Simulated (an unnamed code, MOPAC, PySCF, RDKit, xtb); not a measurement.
Dimer: C2H4 (SMILES C=C) (first 6 atoms) with C2H4 (SMILES C=C); geometry from B3LYP-D3(BJ)/def2-TZVP.
(charge 0, multiplicity 1):
```xyz
12

C      0.72256     0.10537     0.54329
C     -0.56149    -0.21802     0.49865
H      1.31211     0.21835    -0.35854
H      1.23772     0.27087     1.48170
H     -1.15373    -0.33156     1.39853
H     -1.07401    -0.38261    -0.44149
C     -0.24146     0.69803     4.25289
C      0.08124    -0.58592     4.30495
H     -0.34138     1.22423     3.31133
H     -0.41927     1.27648     5.15146
H      0.18037    -1.10948     5.24819
H      0.25950    -1.16705     3.40832
```

Monomers are frozen at their geometry in the pair; levels with a basis set take the counterpoise correction. Rows marked so take none. RDKit's UFF carries no charges.

Correlated levels freeze the cores. CBS: X⁻³ extrapolation of the correlation energy, Hartree–Fock from the larger set. Rows in 6-31G* carry no dispersion term and start afresh at each structure (6-31G* with six Cartesian d functions). The state that PM7 reach isn't checked; PM7 holds dispersion and hydrogen-bond terms.

The values were computed with the unnamed code; MOPAC for PM7 (differences of heats of formation); PySCF for 6-31G* rows, the dispersion terms; RDKit for the force fields; xtb for the GFN methods.

```csv
level,interaction energy (kcal/mol)
UFF,-1.12
PM7,-1.07
GFN2-xTB,-1.09
revPBE-D4/def2-TZVPPD,-1.41
r2SCAN/def2-TZVPPD,-0.85
B3LYP/6-31G* (no counterpoise),-0.49
CAM-B3LYP-D3(BJ)/def2-TZVPPD,-1.43
B2PLYP-D4/def2-TZVPPD,…
"MP2/CBS(aug-cc-pVDZ, aug-cc-pVTZ) + ΔCCSD(T)/aug-cc-pVDZ",-1.46
```

Q: Complete the blanks.

A: 
- B2PLYP-D4/def2-TZVPPD, interaction energy (kcal/mol): -1.20
